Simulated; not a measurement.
Isomers of C₂H₂FNO, relaxed with PBE0-D4/def2-TZVP; electronic energies, one conformer each and not always the lowest. Functionals use def2-TZVPP; CBS adds triple-zeta CCSD(T) − MP2 to the MP2 limit of def2-TZVPP and def2-QZVPP.

(1) Order them by energy at frozen-core CCSD(T)/CBS, lowest first. (An estimate is asked.)
A. `O=C=NCF`
B. `NC(F)=C=O`
C. `N#COCF`
D. `FC1=NCO1`

(2) How do r2SCAN-D4, B2PLYP, B3LYP, PBE0-D4 place them (kcal/mol, against `O=C=NCF`)? (Best estimate.)

Results:

(1) A (0.0 kcal/mol), C (25.4 kcal/mol), D (30.5 kcal/mol), B (34.3 kcal/mol).

(2) Computed: 
| isomer | r2SCAN-D4 | B2PLYP | B3LYP | PBE0-D4 |
| --- | --- | --- | --- | --- |
| `N#COCF` | 31.9 | 28.3 | 29.8 | 30.9 |
| `NC(F)=C=O` | 34.9 | 36.0 | 34.2 | 33.7 |
| `FC1=NCO1` | 33.3 | 35.7 | 36.9 | 30.4 |

B3LYP here is the variant with VWN-RPA as its local correlation; programs differ in this.

Wall-clock times of runs on species here: PBE0-D4/def2-TZVP vibrational analysis (3 runs), 87 s to 1.7 min each. They ran on 2 threads of Arm Neoverse V1. Shared hosts; development build.
